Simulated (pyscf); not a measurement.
H₃C–O–Ru(=O)(=O)(=O)–OH → O=Ru(=O)(=O)=O + methanol (H₃C–OH) (elimination; singlet surface; O–Ru, H–O broken, H–O formed). Single points on ωB97X-D3(BJ)/def2-SVP structures (PySCF, gas phase). Energies in kJ/mol from the reactant's lowest minimum found.

```csv
level,barrier,reaction energy
ωB97X-D3(BJ)/def2-TZVP,…,…
PBE/def2-TZVP,…,-69.8
r²SCAN/def2-TZVP,35.9,-57.0
PBE0-D3(BJ)/def2-TZVP,35.2,-74.0
M06-2X/def2-TZVP,37.6,-86.3
ωB97M-D3(BJ)/def2-TZVP,39.0,-88.4
```

Task: Complete the blanks.

Result: 
- ωB97X-D3(BJ)/def2-TZVP, barrier: 41.1
- ωB97X-D3(BJ)/def2-TZVP, reaction energy: -82.1
- PBE/def2-TZVP, barrier: 28.3

The functionals in the table span 12.8 kJ/mol in this barrier, from PBE to ωB97X-D3(BJ)/def2-TZVP. On the product side the descent ends in a complex (not fully relaxed), 25.0 kJ/mol under the separated species and 148.2 kJ/mol under the saddle at ωB97X-D3(BJ)/def2-TZVP. One saddle was located; it need not be the lowest between these sides. 2 of the closed-shell references are unstable towards spin polarisation; treat their single-reference values with care. Elements past Kr carry the def2 core potentials, without spin-orbit coupling.
